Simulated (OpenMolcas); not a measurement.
# [NH2]− (SMILES [NH2-]), step by step

Aim: a series of 9 runs (HF/3-21G, CASSCF(8,6)/3-21G, CASPT2(8,6)/3-21G, CASPT2[IPEA 0](8,6)/3-21G, SC-NEVPT2(8,6)/3-21G, PC-NEVPT2(8,6)/3-21G, MC-PDFT[tPBE](8,6)/3-21G, MRCI(8,6)/3-21G, and more) of [NH2]−. 

The results are computed with OpenMolcas 26.06.

## (1) The system as given

[NH2]−: 3 atoms, total charge -1, spin state singlet. As SMILES, `[NH2-]`. The N1–H3 distance was set to 1.541 Å, away from the relaxed value. At this shape a bond of the SMILES string is far longer than usual.

Bond lengths: N1–H2 1.027 Å. A long bond or contact: N1–H3 1.541 Å.

## (2) A single-point energy at HF/3-21G (run 1)

File step1.inp:

```
&gateway
 baslib
 $CurrDir
 coord
 3
 angstrom
 N        0.747142      -0.005404       0.415395
 H        0.530442       0.998796       0.402695
 H       -0.467700      -0.598200      -0.324700
 basis
 3-21G
 group
 NoSym

&seward

&scf
 charge
 -1
 prorbitals
 1 1
```

The basis set 3-21G is read from a file made from the Basis Set Exchange's data (not shown).

Run with:

```bash
$ export MOLCAS_MEM=1860
$ pymolcas step1.inp > step1.log
```

The program printed:

```text
--- Start Module: gateway ---
[...]
--- Stop Module: gateway /rc=_RC_ALL_IS_WELL_ ---
--- Start Module: seward ---
[...]
      Basis functions           13
--- Stop Module: seward /rc=_RC_ALL_IS_WELL_ ---
--- Start Module: scf ---
[...]
       Convergence after  13 Iterations
[...]
::    Total SCF energy                                -55.0842352471
[...]
      Total spin, S                                     0.0000000000
[...]
      Total electronic charge=   10.000000
      Total            charge=   -1.000000
[...]
      Dipole Moment (debye):
      Origin of the operator (angstrom)=    0.6571    0.0205    0.3680
                   X=  8.7388E-01               Y=  1.8533E+00               Z=  6.8577E-01           Total=  2.1607E+00
      Center of Charge (angstrom)
[...]
--- Stop Module: scf /rc=_RC_ALL_IS_WELL_ ---
[...]
```

Run time: 1.3 s. Hardware: 1 thread of Arm Neoverse V2, shared host; peak memory 0.37 GiB.

## (3) The energy at CASSCF(8,6)/3-21G (run 2)

File step2.input:

```
&GATEWAY
 BasLib
 $CurrDir
 Coord
 3
 angstrom
 N        0.747142      -0.005404       0.415395
 H        0.530442       0.998796       0.402695
 H       -0.467700      -0.598200      -0.324700
 Basis
 3-21G
 Group
 NoSym

&SEWARD

&RASSCF
 FileOrb
 $CurrDir/step1.ScfOrb
 Spin
 1
 Nactel
 8 0 0
 Inactive
 1
 Ras2
 6
 OrbListing
 Nothing
```

The basis set 3-21G is read from a file made from the Basis Set Exchange's data (not shown).

Run with:

```bash
$ export MOLCAS_MEM=1860
$ pymolcas step2.input > step2.log
```

The program printed:

```text
--- Start Module: gateway ---
[...]
--- Stop Module: gateway /rc=_RC_ALL_IS_WELL_ ---
--- Start Module: seward ---
[...]
      Basis functions           13
--- Stop Module: seward /rc=_RC_ALL_IS_WELL_ ---
--- Start Module: rasscf ---
[...]
      Number of active orbitals                  6
[...]
      Spin quantum number                      0.0
[...]
      Active orbitals                            6
[...]
      Number of CSFs                           105
[...]
      Number of root(s) required                 1
[...]
      Convergence after 11 iterations
[...]
      printout of CI-coefficients larger than  0.05 for root  1
      energy=     -55.147616
      conf/sym  111111     Coeff  Weight
             1  222200  -0.96823 0.93747
            31  220220   0.20879 0.04359
            52  202202   0.10533 0.01109
      Natural orbitals and occupation numbers for root  1
      sym 1:   1.995036   1.973105   1.908095   1.997149   0.097805   0.028810
      ************************************************************************************************************************
      *                                                    Final results                                                     *
[...]
::    RASSCF root number  1 Total energy:    -55.14761629
[...]
      Total electronic charge=   10.000000
      Total            charge=   -1.000000
[...]
      Dipole Moment (debye):
      Origin of the operator (angstrom)=    0.6571    0.0205    0.3680
                   X=  4.8524E-01               Y=  1.4530E+00               Z=  4.2635E-01           Total=  1.5901E+00
      Center of Charge (angstrom)
[...]
--- Stop Module: rasscf /rc=_RC_ALL_IS_WELL_ ---
[...]
```

Wall time 1.4 s (1 thread of Arm Neoverse V2, shared host); peak memory 0.37 GiB.

Runs 3 to 6 aren't shown in full; the table further down has their settings and results.

## (4) The energy at MC-PDFT[tPBE](8,6)/3-21G (run 7)

File step7.input:

```
* H2N MC-PDFT
>>> EXPORT MOLCAS_PRINT=2
&GATEWAY
BasLib
$CurrDir
Coord
3
angstrom
N        0.747142      -0.005404       0.415395
H        0.530442       0.998796       0.402695
H       -0.467700      -0.598200      -0.324700
Basis
3-21G
Group
NoSym
&SEWARD
&RASSCF
FileOrb
$CurrDir/step2.RasOrb
Spin
1
Nactel
8 0 0
Inactive
1
Ras2
6
OrbListing
Nothing
&MCPDFT
KSDFT
T:PBE
```

The basis set 3-21G is read from a file made from the Basis Set Exchange's data (not shown).

Run with:

```bash
$ export MOLCAS_MEM=1860
$ pymolcas step7.input > step7.log
```

The program printed:

```text
--- Start Module: gateway ---
[...]
--- Stop Module: gateway /rc=_RC_ALL_IS_WELL_ ---
[...]
      Basis functions           13
[...]
--- Start Module: rasscf ---
[...]
      Number of active orbitals                  6
[...]
      Spin quantum number                      0.0
[...]
      Active orbitals                            6
[...]
      Number of CSFs                           105
[...]
      Number of root(s) required                 1
[...]
      Convergence after  4 iterations
[...]
      printout of CI-coefficients larger than  0.05 for root  1
      energy=     -55.147616
      conf/sym  111111     Coeff  Weight
             1  222200  -0.96823 0.93747
            31  220220   0.20879 0.04359
            52  202202   0.10533 0.01109
      Natural orbitals and occupation numbers for root  1
      sym 1:   1.995036   1.973105   1.908096   1.997149   0.097805   0.028810
      ************************************************************************************************************************
      *                                                    Final results                                                     *
[...]
::    RASSCF root number  1 Total energy:    -55.14761629
[...]
      Total electronic charge=   10.000000
      Total            charge=   -1.000000
[...]
      Dipole Moment (debye):
      Origin of the operator (angstrom)=    0.6571    0.0205    0.3680
                   X=  4.8524E-01               Y=  1.4530E+00               Z=  4.2636E-01           Total=  1.5901E+00
      Center of Charge (angstrom)
[...]
--- Stop Module: rasscf /rc=_RC_ALL_IS_WELL_ ---
--- Start Module: mcpdft ---
[...]
 ###    WARNING: Deprecation warning: KSDF should be replaced                ###
 ###    with FUNC keyword                                                    ###
 ###############################################################################
[...]
::    MCPDFT root number  1 Total energy:    -55.36530941
--- Stop Module: mcpdft /rc=_RC_ALL_IS_WELL_ ---
[...]
```

Run time: 1.5 s. Hardware: 1 thread of Arm Neoverse V2, shared host; peak memory 0.37 GiB.

Run 8 isn't shown in full; the table further down has it.

## (5) A single-point energy at MRACPF(8,6)/3-21G (run 9)

File step9.inp:

```
&GATEWAY
BasLib
$CurrDir
Coord
3
angstrom
N        0.747142      -0.005404       0.415395
H        0.530442       0.998796       0.402695
H       -0.467700      -0.598200      -0.324700
Basis
3-21G
Group
NoSym
&SEWARD
&RASSCF
FileOrb
$CurrDir/step2.RasOrb
Spin
1
Nactel
8 0 0
Inactive
1
Ras2
6
OrbListing
Nothing
&MOTRA
LumOrb
Frozen
1
&GUGA
Electrons
8
Spin
1
Inactive
0
Active
6
CIAll
1
&MRCI
ACPF
```

The basis set 3-21G is read from a file made from the Basis Set Exchange's data (not shown).

Run with:

```bash
$ export MOLCAS_MEM=1860
$ pymolcas step9.inp > step9.log
```

The program printed:

```text
--- Start Module: gateway ---
[...]
--- Stop Module: gateway /rc=_RC_ALL_IS_WELL_ ---
[...]
      Basis functions           13
[...]
      Number of active orbitals                  6
[...]
      Spin quantum number                      0.0
[...]
      Active orbitals                            6
[...]
      Number of CSFs                           105
[...]
      Number of root(s) required                 1
[...]
      Convergence after  4 iterations
[...]
      printout of CI-coefficients larger than  0.05 for root  1
      energy=     -55.147616
      conf/sym  111111     Coeff  Weight
             1  222200  -0.96823 0.93747
            31  220220   0.20879 0.04359
            52  202202   0.10533 0.01109
      Natural orbitals and occupation numbers for root  1
      sym 1:   1.995036   1.973105   1.908096   1.997149   0.097805   0.028810
      ************************************************************************************************************************
      *                                                    Final results                                                     *
[...]
::    RASSCF root number  1 Total energy:    -55.14761629
[...]
      Dipole Moment (debye):
      Origin of the operator (angstrom)=    0.6571    0.0205    0.3680
                   X=  4.8524E-01               Y=  1.4530E+00               Z=  4.2636E-01           Total=  1.5901E+00
      Center of Charge (angstrom)
[...]
      *** WARNING: Default frozen orbitals is overwritten by user input.
      *** Default values:   1
[...]
--- Start Module: guga ---
[...]
--- Stop Module: guga /rc=_RC_ALL_IS_WELL_ ---
--- Start Module: mrci ---
[...]
       USE THE DEFAULT ACPF G-VALUE GFAC=  0.25000000000000000
[...]
    MR ACPF CALCULATION.
[...]
            REFERENCE CI ENERGY:   -55.14761629
[...]
        ACPF CORRELATION ENERGY:    -0.06570049
                    ACPF ENERGY:   -55.21331678
[...]
      Total electronic charge=   10.000000
      Total            charge=   -1.000000
[...]
  ACPF State   1     Total energy:    -55.21331678
[...]
--- Stop Module: mrci /rc=_RC_ALL_IS_WELL_ ---
[...]
```

Wall time 1.6 s (1 thread of Arm Neoverse V2, shared host); peak memory 0.37 GiB.

## (6) All runs side by side

| run | level | active rule | inactive | energy (Eh) | wall time |
| --- | --- | --- | --- | --- | --- |
| 1 | HF/3-21G | – | – | -55.084235 | 1.3 s |
| 2 | CASSCF(8,6)/3-21G | full valence | 1 | -55.147616 | 1.4 s |
| 3 | CASPT2(8,6)/3-21G | full valence | 1 | -55.205749 | 1.4 s |
| 4 | CASPT2[IPEA 0](8,6)/3-21G | full valence | 1 | -55.206149 | 1.3 s |
| 5 | SC-NEVPT2(8,6)/3-21G | full valence | 1 | -55.202645 | 1.4 s |
| 6 | PC-NEVPT2(8,6)/3-21G | full valence | 1 | -55.203534 | 1.4 s |
| 7 | MC-PDFT[tPBE](8,6)/3-21G | full valence | 1 | -55.365309 | 1.5 s |
| 8 | MRCI(8,6)/3-21G | full valence | 1 | -55.212304 | 1.5 s |
| 9 | MRACPF(8,6)/3-21G | full valence | 1 | -55.213317 | 1.6 s |

## (7) Results

```
                              quantity         value
run 9, MRACPF(8,6)/3-21G: total energy  -55.21332 Eh
```

In words: Below the HF energy at the same shape and in the same basis (3-21G): CASSCF(8,6) -63.4 mEh; CASPT2(8,6) -121.5 mEh; CASPT2[IPEA 0](8,6) -121.9 mEh; SC-NEVPT2(8,6) -118.4 mEh; PC-NEVPT2(8,6) -119.3 mEh; MRCI(8,6) -128.1 mEh. Active-space methods hold only the correlation inside their space unless a perturbation or CI step follows. All runs together took 13 s, the longest 1.6 s.
